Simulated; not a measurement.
**Nudged elastic band run: C$_{3}$H$_{5}$Cl$_{2}$N**

input.yaml

```yaml
crystal:
  periodic: [false, false, false]
  atoms:
    - { symbol: C, position_ang: [0.743692, -1.854532, -0.061179] }
    - { symbol: "N", position_ang: [-0.382074, -0.818991, -0.04457] }
    - { symbol: C, position_ang: [0.080315, 0.421324, 0.020183] }
    - { symbol: C, position_ang: [-0.962222, 1.54709, 0.045586] }
    - { symbol: Cl, position_ang: [-0.730603, 2.657752, -1.42571] }
    - { symbol: Cl, position_ang: [-0.81475, 2.509239, 1.628507] }
    - { symbol: H, position_ang: [0.62722, -2.460245, -0.985377] }
    - { symbol: H, position_ang: [1.766114, -1.41906, -0.024541] }
    - { symbol: H, position_ang: [0.591637, -2.526735, 0.810467] }
    - { symbol: H, position_ang: [1.148697, 0.743001, 0.05955] }
    - { symbol: H, position_ang: [-2.002626, 1.144056, -0.002316] }
basis:
  gaussian: { orbitals: STO-3G }
hamiltonian:
  xc: pbe
neb:
  order_check: false
  images: 7
  f_tol: 0.05
  max_iterations: 59
  initial_path: idpp
  spring: 0.1
  final_atoms:
    - { symbol: C, position_ang: [0.34710774, -1.6484713, -0.02968185] }
    - { symbol: "N", position_ang: [1.30714427, -0.47718368, -0.30528362] }
    - { symbol: C, position_ang: [0.76553954, 0.72892885, -0.21025656] }
    - { symbol: C, position_ang: [-0.68683471, 1.12916283, 0.1382539] }
    - { symbol: Cl, position_ang: [-1.44119694, 2.04128204, -1.29512264] }
    - { symbol: Cl, position_ang: [-0.6893486, 2.16702812, 1.67999917] }
    - { symbol: H, position_ang: [0.93268405, -2.58209798, -0.14859933] }
    - { symbol: H, position_ang: [-0.05350635, -1.61042034, 1.00571283] }
    - { symbol: H, position_ang: [-0.49545609, -1.66259329, -0.7532529] }
    - { symbol: H, position_ang: [1.43528235, 1.59589382, -0.40485904] }
    - { symbol: H, position_ang: [-1.35601527, 0.26136993, 0.34369003] }
```

Launched with:

```bash
$ dft run input.yaml --threads 1 --pin off --max-ram 2048MiB --backend cpu --events-out ev --progress --plain --runs-dir out
```

Output, in part (warnings, iteration lines, the closing report on the highest movable image, with atoms numbered from 0):

```
NEB end point (image 0): max|allowed force component| = 9.873e-3 eV/Å (the criterion of neb.relax_end_points is 1.000e-2)
NEB end point (image 8): max|allowed force component| = 1.260e-2 eV/Å (the criterion of neb.relax_end_points is 1.000e-2)
NEB iter   1: max|band force component| = 3.638e0 eV/Å  barrier→ = 2.8595 eV  barrier← = 2.7108 eV  Δτ_max = 0.2000 Å  (292 SCF iters)
NEB iter   2: max|band force component| = 2.952e0 eV/Å  barrier→ = 2.1392 eV  barrier← = 1.9905 eV  Δτ_max = 0.2000 Å  (227 SCF iters)
NEB iter   3: max|band force component| = 1.269e0 eV/Å  barrier→ = 1.8091 eV  barrier← = 1.6604 eV  Δτ_max = 0.2000 Å  (192 SCF iters)
NEB iter   4: max|band force component| = 1.052e0 eV/Å  barrier→ = 1.6158 eV  barrier← = 1.4671 eV  Δτ_max = 0.1984 Å  (202 SCF iters)
NEB iter   5: max|band force component| = 1.884e0 eV/Å  barrier→ = 1.4773 eV  barrier← = 1.3286 eV  Δτ_max = 0.1015 Å  (189 SCF iters)
NEB iter   6: max|band force component| = 1.005e0 eV/Å  barrier→ = 1.4143 eV  barrier← = 1.2656 eV  Δτ_max = 0.1014 Å  (185 SCF iters)
NEB iter   7: max|band force component| = 5.662e-1 eV/Å  barrier→ = 1.3756 eV  barrier← = 1.2269 eV  Δτ_max = 0.0999 Å  (188 SCF iters)
NEB iter   8: max|band force component| = 4.150e-1 eV/Å  barrier→ = 1.3509 eV  barrier← = 1.2022 eV  CI = image 4  Δτ_max = 0.1987 Å  (187 SCF iters)
NEB iter   9: max|band force component| = 6.724e-1 eV/Å  barrier→ = 1.4427 eV  barrier← = 1.2940 eV  CI = image 4  Δτ_max = 0.0998 Å  (186 SCF iters)
NEB iter  10: max|band force component| = 4.454e-1 eV/Å  barrier→ = 1.4392 eV  barrier← = 1.2905 eV  CI = image 4  Δτ_max = 0.1993 Å  (183 SCF iters)
NEB iter  11: max|band force component| = 6.163e-1 eV/Å  barrier→ = 1.4411 eV  barrier← = 1.2924 eV  CI = image 4  Δτ_max = 0.1000 Å  (181 SCF iters)
NEB iter  12: max|band force component| = 2.926e-1 eV/Å  barrier→ = 1.4358 eV  barrier← = 1.2871 eV  CI = image 4  Δτ_max = 0.1678 Å  (181 SCF iters)
NEB iter  13: max|band force component| = 2.601e-1 eV/Å  barrier→ = 1.4353 eV  barrier← = 1.2866 eV  CI = image 4  Δτ_max = 0.1337 Å  (167 SCF iters)
NEB iter  14: max|band force component| = 1.297e-1 eV/Å  barrier→ = 1.4350 eV  barrier← = 1.2863 eV  CI = image 4  Δτ_max = 0.0831 Å  (162 SCF iters)
NEB iter  15: max|band force component| = 8.192e-2 eV/Å  barrier→ = 1.4349 eV  barrier← = 1.2862 eV  CI = image 4  Δτ_max = 0.0777 Å  (163 SCF iters)
NEB iter  16: max|band force component| = 8.428e-2 eV/Å  barrier→ = 1.4349 eV  barrier← = 1.2862 eV  CI = image 4  Δτ_max = 0.0389 Å  (156 SCF iters)
NEB iter  17: max|band force component| = 4.533e-2 eV/Å  barrier→ = 1.4349 eV  barrier← = 1.2862 eV  CI = image 4  Δτ_max = 0.0000 Å  (332 SCF iters)
Total energy: -29377.87716149 eV, -1079.6170726445 hartree
Atom 0 at     0.553811    -1.979875    -0.131546 Å, force     0.000142    -0.002192     0.001627 eV/Å
Atom 1 at     0.449466    -0.552791    -0.241769 Å, force    -0.001548     0.004271    -0.002633 eV/Å
Atom 2 at     0.366268     0.698257    -0.344238 Å, force     0.002935    -0.006394     0.000379 eV/Å
Atom 3 at    -0.801439     1.525517     0.345016 Å, force    -0.004561     0.004593    -0.002108 eV/Å
Atom 4 at    -1.770561     2.453923    -0.943826 Å, force     0.001457    -0.002411     0.002238 eV/Å
Atom 5 at    -0.094672     2.687015     1.616420 Å, force     0.000872     0.000755     0.000715 eV/Å
Atom 6 at     0.964977    -2.443976    -1.063593 Å, force     0.001175    -0.001462    -0.000613 eV/Å
Atom 7 at     1.266759    -2.201177     0.698002 Å, force    -0.000604     0.000793     0.000291 eV/Å
Atom 8 at    -0.420542    -2.476760     0.112687 Å, force     0.000141     0.001212    -0.001129 eV/Å
Atom 9 at     1.076282     1.369983    -0.907211 Å, force    -0.000125     0.001130     0.000177 eV/Å
Atom 10 at    -1.524950     0.862782     0.880659 Å, force     0.000115    -0.000294     0.001056 eV/Å
Dipole moment:     0.178610    -0.792861    -0.000529 e Å
```

The forces met the threshold. The profile has 2 maxima (images 1, 4) with wells between them (image 2): this band takes more than one step, which may be the mechanism or a detour left from its start path. Neighbouring images differ by up to 1.3 eV, so the band resolves the path poorly. Another band between the same ends (7 images) ends at a top of the same energy, where a vibrational analysis finds 1 clearly imaginary mode. Limits of this set-up: minimal basis.

Final band (atoms are numbered from 1 in the order of the input):

| image | path coordinate (Å) | energy (kcal/mol) | angle C1–N2–C3 (°) |
| --- | --- | --- | --- |
| 0 | 0.00 | 0.0 | 112 |
| 1 | 1.80 | 1.4 | 112 |
| 2 | 3.61 | 0.3 | 111 |
| 3 | 4.98 | 3.5 | 120 |
| 4 | 6.32 | 33.1 | 180 |
| 5 | 7.07 | 15.2 | 135 |
| 6 | 7.82 | 5.5 | 122 |
| 7 | 8.56 | 3.5 | 116 |
| 8 | 9.31 | 3.4 | 115 |

The run took 4.8 min on 1 thread of Arm Neoverse V2 (shared host), peak memory 0.1 GiB.
